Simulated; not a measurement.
**SiH3O− (SMILES [O-][SiH3]) at 6 levels**

Aim: a comparison of 6 runs (BHLYP/STO-3G, UPBE0/STO-3G, r2SCAN0/STO-3G, BCCD(T)/STO-3G, CCSDT(Q)/STO-3G, CCSD/STO-3G) of SiH3O−. 

The calculation is run with an electronic-structure code.

5 further runs of the same task are left out: 5 that didn't finish.

## 1. The structure to begin with

The species is SiH3O− (5 atoms), meant as a singlet with charge -1. As SMILES, `[O-][SiH3]`. The H4–Si2 distance was set to 2.274 Å, away from the relaxed value. At this shape a bond of the SMILES string is far longer than usual.

Bond lengths: O1–Si2 1.535 Å, Si2–H3 1.516 Å, Si2–H5 1.516 Å. Angles: O1–Si2–H3 116.1°, O1–Si2–H5 116.1°, H3–Si2–H5 102.1°. A long bond or contact: Si2–H4 2.274 Å.

## 2. A single-point energy at BHLYP/STO-3G (run 1)

in.yaml

```yaml
crystal:
  periodic: [false, false, false]
  atoms:
    - {symbol: O, position_ang: [-1.834419, 0.866471, 0.439301]}
    - {symbol: Si, position_ang: [-0.472949, 0.610681, -0.220999]}
    - {symbol: H, position_ang: [-0.494689, 0.347661, -1.713399]}
    - {symbol: H, position_ang: [0.697830, -1.174610, 0.561420]}
    - {symbol: H, position_ang: [0.543231, 1.730121, -0.109519]}
basis:
  gaussian:
    orbitals: STO-3G
hamiltonian:
  xc: {name: BHLYP}
accuracy: high
total_charge: -1
```

Launch:

```
$ dft run in.yaml --threads 1 --pin off --max-ram 2610MiB --events-out events.jsonl --progress --plain --runs-dir runs
```

Log:

```text
Warning: RAYON_NUM_THREADS=1 ignored (pool sized by the plan → 1); use --threads N
Functional definition: BHLYP
  name "BHLYP"
  parameter a = 0.5
  exchange = (1 - a)*b88_x + a*exact_x
  correlation = lyp_c
290 factors; integrals over basis functions are off by at most 2.9e-8 eV
mean field evaluation 1: about -9841.5381 eV, gradient 2.1e1 eV
mean field evaluation 2: about -9842.6781 eV, gradient 1.7e1 eV
mean field evaluation 4: about -9844.1420 eV, gradient 9.3e-1 eV
mean field evaluation 8: about -9844.1408 eV, gradient 4.8e-3 eV
mean field evaluation 16: about -9844.1408 eV, gradient 6.3e-8 eV
mean field -9844.14083755 eV, -361.7655031817 hartree, gradient 6.3e-8 eV, S^2 0.000000; 0 other end points of the search recorded, 0 dependent functions left out
reference -9844.14085480 eV, -361.7655038154 hartree; 13, 13 occupied and 4, 4 virtual orbitals, 290 factors
Total energy: -9844.14085480 eV, -361.7655038154 hartree
```

It took 0.85 s on 1 thread of Arm Neoverse V1, shared host; peak memory 0.092 GiB.

## 3. A single-point energy at UPBE0/STO-3G (run 2)

in.yaml, as its differences from that of step 2:

```diff
@@ -9,7 +9,6 @@
 basis:
-  gaussian:
-    orbitals: STO-3G
-hamiltonian:
-  xc: {name: BHLYP}
+  gaussian: {orbitals: STO-3G}
+total_charge: -1
+magnetization: {spin_polarized: true}
+hamiltonian: {xc: {name: PBE0}}
 accuracy: high
-total_charge: -1
```

Launch:

```
$ dft run in.yaml --threads 1 --pin off --max-ram 2610MiB --events-out events.jsonl --progress --plain --runs-dir runs
```

Log:

```text
Warning: RAYON_NUM_THREADS=1 ignored (pool sized by the plan → 1); use --threads N
Functional definition: PBE0
  name "PBE0"
  parameter a = 0.25
  parameter kappa = 0.804
  parameter beta = 0.06672455060314922
  exchange = (1 - a)*pbe_x(kappa = kappa, mu = beta*pi^2/3) + a*exact_x
  correlation = pbe_c(beta = beta)
290 factors; integrals over basis functions are off by at most 2.9e-8 eV
mean field evaluation 1: about -9837.3036 eV, gradient 1.5e1 eV
mean field evaluation 2: about -9832.6016 eV, gradient 2.3e1 eV
mean field evaluation 4: about -9840.2917 eV, gradient 1.5e0 eV
mean field evaluation 8: about -9840.2810 eV, gradient 1.5e-2 eV
mean field evaluation 16: about -9840.2810 eV, gradient 5.9e-8 eV
mean field -9840.28098840 eV, -361.6236563417 hartree, gradient 5.9e-8 eV, S^2 0.000000; 1 other end points of the search recorded, 0 dependent functions left out
reference -9840.28098962 eV, -361.6236563864 hartree; 13, 13 occupied and 4, 4 virtual orbitals, 290 factors
Total energy: -9840.28098962 eV, -361.6236563864 hartree
```

Wall time 1.6 s (1 thread of Arm Neoverse V1, shared host); peak memory 0.12 GiB.

Runs 3 to 5 aren't shown in full; the table further down has their settings and results.

## 4. The energy at CCSD/STO-3G (run 6)

in.yaml, as its differences from that of step 3:

```diff
@@ -9,6 +9,10 @@
 basis:
-  gaussian: {orbitals: STO-3G}
+  gaussian:
+    orbitals: STO-3G
 total_charge: -1
-magnetization: {spin_polarized: true}
-hamiltonian: {xc: {name: PBE0}}
+correlation:
+  method: ccsd
+  frozen_orbitals: {H: 0, O: 1, Si: 5}
 accuracy: high
+scf:
+  omitted_lower_state_checks: [cluster_reference, increment]
```

Launch:

```
$ dft run in.yaml --threads 1 --pin off --max-ram 2610MiB --events-out events.jsonl --progress --plain --runs-dir runs
```

Log:

```text
Warning: RAYON_NUM_THREADS=1 ignored (pool sized by the plan → 1); use --threads N
[... 11 lines left out ...]
6 core orbitals not correlated: weight in the atoms' cores, before any rotation towards them, 1.000 or more for the frozen orbitals, at most 0.000 for the correlated occupied ones
[... 25 lines left out ...]
Total energy: -9822.04399663 eV, -360.9534592555 hartree
Checks for a lower state left out: cluster_reference, increment
```

Wall time 0.14 s (1 thread of Arm Neoverse V1, shared host).

## 5. The series

```
run            level  frozen core orbitals  energy (Eh)  wall time
  1     BHLYP/STO-3G                     –  -361.765504     0.85 s
  2     UPBE0/STO-3G                     –  -361.623656      1.6 s
  3   r2SCAN0/STO-3G                     –  -361.761679      2.1 s
  4   BCCD(T)/STO-3G                     6  -360.964639     0.16 s
  5  CCSDT(Q)/STO-3G                     6  -360.965481     0.24 s
  6      CCSD/STO-3G                     6  -360.953459     0.14 s
```

## 6. Summary of results

| quantity | value |
| --- | --- |
| run 6: total energy | -360.95346 Eh |
| run 6: correlation energy (6 core orbitals frozen) | -135.5 mEh |
| run 6: T1 diagnostic | 0.032 |

Totals of different functionals can't be ranked against each other. In run 6 the T1 diagnostic is large, so a single reference may not serve. In runs 4, 5, 6 the log says that unrestricted orbitals would lower the reference, so the values rest on an unstable closed-shell determinant (other closed-shell runs at this shape may share the fault). In runs 1, 2, 3, 4, 5, 6 the basis is minimal, so the values are rough. All runs together took 5.1 s, the longest 2.1 s.
